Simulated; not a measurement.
Born–Oppenheimer molecular dynamics of C$_{2}$H$_{2}$N$_{2}$ (6 atoms, charge 0, multiplicity 1). It starts from a relaxed structure.

All numbers below come from an electronic-structure code, RKS PBE0-D4/def2-SVP.

```json
{
 "ensemble": "NVT, Nosé–Hoover chain",
 "time step": "0.5 fs",
 "steps asked": "250",
 "set temperature": "100 K",
 "thermostat": "time constant 50 fs, chain length 5",
 "seed": "734263"
}
```

First frame:

```xyz
6
Properties=species:S:1:pos:R:3
C -0.383 0.841 -0.195
N -0.538 -0.422 -0.190
C 0.431 -1.244 0.211
N 1.205 -2.048 0.539
H 0.544 1.345 0.124
H -1.218 1.465 -0.537
```

(1) What does the run give?

(2) What happens to the structure?

(3) How do temperature and energy run in time?

Answers

(1) All steps were run.

```yaml
steps_done: 250
time_covered: 125 fs
mean_temperature_over_the_second_half: 90 K
spread_of_the_potential_energy_over_the_second_half: 3.2 meV per atom
mean_potential_energy_of_the_second_half_above_the_start: 8.3 meV per atom
```

The conserved energy stayed within 0.14 meV per atom of its start (net change 0.081 meV per atom), so the integration is sound. The mean temperature of the second half is 10 % below the set value. A run of 0.12 ps of so small a system gives no equilibrium averages.

(2) The same pairs are bonded in the first frame and the last. Pairs count as bonded within 1.25 times the sum of covalent radii (0.12 Å more for H–H). The details hang on the random start.

(3) 
```json
{"time (fs)": "0.0", "T (K)": "100", "potential energy less start (eV)": "0.000", "conserved less start (meV/atom)": "0.00"}
{"time (fs)": "10.0", "T (K)": "33", "potential energy less start (eV)": "0.035", "conserved less start (meV/atom)": "0.05"}
{"time (fs)": "20.0", "T (K)": "69", "potential energy less start (eV)": "0.018", "conserved less start (meV/atom)": "0.03"}
{"time (fs)": "30.0", "T (K)": "43", "potential energy less start (eV)": "0.035", "conserved less start (meV/atom)": "0.04"}
{"time (fs)": "40.0", "T (K)": "42", "potential energy less start (eV)": "0.038", "conserved less start (meV/atom)": "0.06"}
{"time (fs)": "50.0", "T (K)": "84", "potential energy less start (eV)": "0.023", "conserved less start (meV/atom)": "0.03"}
{"time (fs)": "60.0", "T (K)": "44", "potential energy less start (eV)": "0.052", "conserved less start (meV/atom)": "0.10"}
{"time (fs)": "70.0", "T (K)": "118", "potential energy less start (eV)": "0.024", "conserved less start (meV/atom)": "0.03"}
{"time (fs)": "80.0", "T (K)": "66", "potential energy less start (eV)": "0.058", "conserved less start (meV/atom)": "0.10"}
{"time (fs)": "90.0", "T (K)": "89", "potential energy less start (eV)": "0.051", "conserved less start (meV/atom)": "0.09"}
{"time (fs)": "100.0", "T (K)": "78", "potential energy less start (eV)": "0.060", "conserved less start (meV/atom)": "0.08"}
{"time (fs)": "110.0", "T (K)": "56", "potential energy less start (eV)": "0.074", "conserved less start (meV/atom)": "0.12"}
{"time (fs)": "120.0", "T (K)": "136", "potential energy less start (eV)": "0.034", "conserved less start (meV/atom)": "0.03"}
```

Time of the run: 7.1 min on 1 thread of Intel(R) Xeon(R) Processor @ 2.70GHz (shared host), peak memory 0.12 GiB.
